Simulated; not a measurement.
Input file:

```yaml
crystal:
  periodic: [false, false, false]
  atoms:
    - {symbol: Si, position_ang: [0.000000, 0.000000, 0.000000]}
    - {symbol: N, position_ang: [0.000000, 0.000000, 2.126000]}
basis:
  gaussian: {orbitals: 6-31G}
total_charge: 1
magnetization: {spin_polarized: false}
correlation: {method: ccsdt, electrons: all}
scf: {lower_state_search: off}
```

```sh
$ dft run in.yaml --threads 1 --pin off --events-out ev --progress --plain --max-ram 2393MiB
```

(1) Roughly how long does this take on 1 thread of Intel Xeon Platinum 8488C, shared host, and how much host memory?

```
these checks for a lower state are left out or cut short: stability, starts, cluster_reference, orbital_swaps, neighbouring_geometries, increment
454 factors; integrals over basis functions are off by at most 5.3e-8 eV
mean field evaluation 1: about -9306.5227 eV, gradient 7.4e1 eV
mean field evaluation 2: about -9306.5242 eV, gradient 7.4e1 eV
mean field evaluation 4: about -9323.0055 eV, gradient 2.5e1 eV
mean field evaluation 8: about -9325.6671 eV, gradient 2.0e-1 eV
mean field -9325.66732869 eV, -342.7119531650 hartree, gradient 3.0e-6 eV, S^2 0.000000; 0 other end points of the search recorded, 0 dependent functions left out
reference -9325.66732869 eV, -342.7119531650 hartree; 10, 10 occupied and 12, 12 virtual orbitals, 454 factors
second order -4.75278258 eV of doubles, -0.00000000 eV of singles
cycle   1  -4.09635482 eV  change    6.6e-1 eV  update   3.7e-1
cycle   2  -5.20600542 eV  change    -1.1e0 eV  update   4.6e-1
cycle   3  -5.90998766 eV  change   -7.0e-1 eV  update   1.1e-1
cycle   4  -6.00783489 eV  change   -9.8e-2 eV  update   6.7e-2
cycle   5  -6.00637364 eV  change    1.5e-3 eV  update   3.9e-2
cycle   6  -6.15931360 eV  change   -1.5e-1 eV  update   3.5e-2
...
cycle  23  -6.60866591 eV  change    1.8e-4 eV  update   1.7e-4
cycle  24  -6.60852644 eV  change    1.4e-4 eV  update   1.2e-4
cycle  25  -6.60861498 eV  change   -8.9e-5 eV  update   5.8e-5
cycle  26  -6.60861510 eV  change   -1.2e-7 eV  update   3.2e-5
cycle  27  -6.60864946 eV  change   -3.4e-5 eV  update   1.9e-5
cycle  28  -6.60867640 eV  change   -2.7e-5 eV  update   1.1e-5
cycle  29  -6.60868569 eV  change   -9.3e-6 eV  update   4.8e-6
cycle  30  -6.60869201 eV  change   -6.3e-6 eV  update   2.7e-6
cycle  31  -6.60869132 eV  change    6.8e-7 eV  update   1.7e-6
cycle  32  -6.60869191 eV  change   -5.9e-7 eV  update   1.4e-6
WARN: these amplitudes may be one of several solutions (largest doubles amplitude 0.96, level shift 0.00 eV)
Total energy: -9332.27602060 eV, -342.9548181132 hartree
Checks for a lower state left out: stability, starts, cluster_reference, orbital_swaps, neighbouring_geometries, increment
```

Results:

(1) 2.4 s wall and 0.16 GiB.
